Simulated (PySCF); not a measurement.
## Partners of water

Gas-phase complexes of water, each in one structure from a short search with a few starts, optimised by PBE0-D3(BJ)/def2-SVPD or PBE0-D3(BJ)/def2-TZVPD; other ways of binding may lie lower. Energies in kcal/mol, PBE0-D3(BJ)/def2-TZVPD, counterpoise-corrected (PySCF): interaction is complex less parts frozen as they stand in it, binding adds what it costs to deform them. Contacts are written partner···water; electrostatic, Pauli and orbital are terms of the uncorrected same energy, whose rest is dispersion or correlation.

2 other partners are left out, for which the search missed the form known or expected to bind best.

Frequency runs check only 4 of the 5 structures; an imaginary mode is left, so that the point isn't a minimum, in the complex with acetylene (35i cm⁻¹). 2 further partners within 0.25 kcal/mol of a listed one are not ranked.

Q: Order these partners of water by binding energy, strongest first: cyanide, acetylene, sulfur trioxide, hydrogen fluoride, sulfur dioxide.

A: cyanide (-16.9), sulfur trioxide (-11.0), hydrogen fluoride (-9.4), sulfur dioxide (-5.0), acetylene (-3.0).
| partner | contact | distance (Å) | binding | interaction | electrostatic | Pauli | orbital |
| --- | --- | --- | --- | --- | --- | --- | --- |
| cyanide | N···H | 1.75 | -16.9 | -17.8 | -24.5 | 19.9 | -13.0 |
| sulfur trioxide | S···O | 2.31 | -11.0 | -12.7 | -28.9 | 37.5 | -20.3 |
| hydrogen fluoride | H···O | 1.67 | -9.4 | -9.8 | -15.0 | 13.7 | -8.2 |
| sulfur dioxide | S···O | 2.70 | -5.0 | -5.1 | -10.9 | 11.6 | -5.0 |
| acetylene | H···O | 2.18 | -3.0 | -3.1 | -4.2 | 2.9 | -1.5 |

Time and hardware: 11 timed runs behind this (inputs of 5 to 8 atoms) needed 2.3 s to 5.8 min of wall time each (median 25 s), on one thread of various AMD EPYC, Arm Neoverse and Intel Xeon processors. The hosts were shared with other jobs, which can slow a run.
